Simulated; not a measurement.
The C1–H3 bond of C2H4 (SMILES C=C) is stretched (multiplicity 1, the rest rigid).
Geometry at rest (charge 0, multiplicity 1):
```xyz
6

C     -0.66203    -0.00498    -0.01849
C      0.66203     0.00498     0.01849
H     -1.23919     0.91177    -0.00780
H     -1.22385    -0.93029    -0.06098
H      1.23919    -0.91177     0.00780
H      1.22385     0.93029     0.06098
```

Frozen-core correlation.

Run with an electronic-structure code (Gaussian basis) for Hartree–Fock, density functionals and correlated methods. Each number belongs to the level named beside it.

Energies above the point at 1.083 Å (the B3LYP-D3(BJ) bond length), FIC-MRCISD+Q on CASSCF(2,2)/cc-pVTZ (kcal/mol): 5.81 at 0.975 Å; 3.90 at 1.192 Å; 118.19 at 3.467 Å.

Q: Take the last value as the depth D of a Morse curve D(1 − e^(−a(R − R₀)))², fit a and R₀ to the two near points, and test it at 1.463 and 1.896 Å.

A: 
With D = 118.2, both near points (counted from the curve's value at 1.083 Å) are met by a = 1.85 Å⁻¹ and R₀ = 1.083 Å, so k = 2Da² = 807 kcal/(mol Å²). The curve then gives 30.0 and 71.4 kcal/mol; the level itself gives 30.2 and 74.4, so Morse is off by -0.2 and -3.0.

The program is an electronic-structure code.
